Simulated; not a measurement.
Program: an electronic-structure code.

Input file:

```yaml
crystal:
  periodic: [false, false, false]
  atoms:
    - { symbol: Si, position_ang: [-0.4615, 0.5635, 0.946] }
    - { symbol: H, position_ang: [-0.7148, -1.1549, 0.2168] }
    - { symbol: H, position_ang: [-0.398, 1.983, 1.3368] }
    - { symbol: H, position_ang: [-1.7928, 0.1099, 1.3834] }
    - { symbol: O, position_ang: [0.5225, -0.2591, 1.9725] }
    - { symbol: H, position_ang: [-0.4339, -1.4302, -0.6709] }
    - { symbol: Si, position_ang: [0.3486, 0.0891, -1.4659] }
    - { symbol: H, position_ang: [1.3889, 0.0715, 2.1804] }
    - { symbol: H, position_ang: [-0.8605, -0.1596, -2.2538] }
    - { symbol: H, position_ang: [1.0453, 1.1668, -2.2079] }
    - { symbol: H, position_ang: [1.3561, -0.9801, -1.4376] }
basis:
  gaussian: { orbitals: def2-SVP }
hamiltonian:
  xc: pbe
  dispersion: d4
neb:
  order_check: false
  images: 9
  f_tol: 0.05
  max_iterations: 8
  final_atoms:
    - { symbol: H, position_ang: [1.3561, -0.9801, -1.4376] }
    - { symbol: H, position_ang: [1.0453, 1.1668, -2.2079] }
    - { symbol: H, position_ang: [-0.8605, -0.1596, -2.2538] }
    - { symbol: H, position_ang: [1.3889, 0.0715, 2.1804] }
    - { symbol: Si, position_ang: [0.3486, 0.0891, -1.4659] }
    - { symbol: H, position_ang: [-0.4339, -1.4302, -0.6709] }
    - { symbol: O, position_ang: [0.5225, -0.2591, 1.9725] }
    - { symbol: H, position_ang: [-1.7928, 0.1099, 1.3834] }
    - { symbol: H, position_ang: [-0.398, 1.983, 1.3368] }
    - { symbol: H, position_ang: [-0.7148, -1.1549, 0.2168] }
    - { symbol: Si, position_ang: [-0.4615, 0.5635, 0.946] }
  initial_path: idpp
```

Launched with:

```bash
$ dft run input.yaml --threads 2 --pin off --max-ram 3072MiB --backend cpu --events-out ev --progress --plain --runs-dir out
```

**Question.** What happens when this is run?

**Answer.** The program refused the input.

```
Error: 4 input errors — fix all and re-run
  1. invalid value for `neb.final_atoms`: atom 0 is H but atom 0 of crystal.atoms is Si — the final endpoint must list the same atoms in the same order
  2. invalid value for `neb.final_atoms`: atom 4 is Si but atom 4 of crystal.atoms is O — the final endpoint must list the same atoms in the same order
  3. invalid value for `neb.final_atoms`: atom 6 is O but atom 6 of crystal.atoms is Si — the final endpoint must list the same atoms in the same order
  4. invalid value for `neb.final_atoms`: atom 10 is Si but atom 10 of crystal.atoms is H — the final endpoint must list the same atoms in the same order
```

The PBE-D4/def2-SVP path search behind this (11 atoms in its input) lasted 0.03 s of wall time on 2 threads of Intel Xeon Platinum 8488C (Sapphire Rapids). The host was shared, so the time is rough. The program was a development build.
